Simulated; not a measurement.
System: chalcopyrite AgGaSe2. Method: PBEsol (PAW).

Numerical settings: plane-wave cutoff 520 eV, 8×8×8 k mesh, Fermi–Dirac smearing 0.01 eV, no spin polarisation, scalar-relativistic PAW data made under PBE.

Energies at three volumes about the minimum:

| V (Å³/atom) | E − E_lowest (meV/atom) |
|---|---|
| 23.805 | 1.90 |
| 24.291 | 0.00 |
| 24.777 | 1.77 |

Problem. Fit a parabola by hand: where is the minimum, and what is the bulk modulus?

Solution. Slopes: (0.00 − 1.90)/(24.291 − 23.805) = -3.909 and (1.77 − 0.00)/(24.777 − 24.291) = 3.642 meV/Å³. Curvature E″ = 2 × (3.642 − (-3.909))/(24.777 − 23.805) = 15.537 meV/Å⁶. From the middle of the first interval, the slope vanishes at V0 = 24.0480 − (-3.909)/15.537 = 24.300 Å³/atom. B = V0 E″ = 24.300 × 15.537 meV/Å³ × 0.1602 GPa per meV/Å³ = 60.5 GPa. The full Birch–Murnaghan fit to all volumes gives V0 = 24.290 Å³/atom and B0 = 60.3 GPa.

Shape and atoms are relaxed at each volume.

Note: the bulk modulus comes from volumes at which shape and atoms were relaxed.

The program is a code for electronic structure.
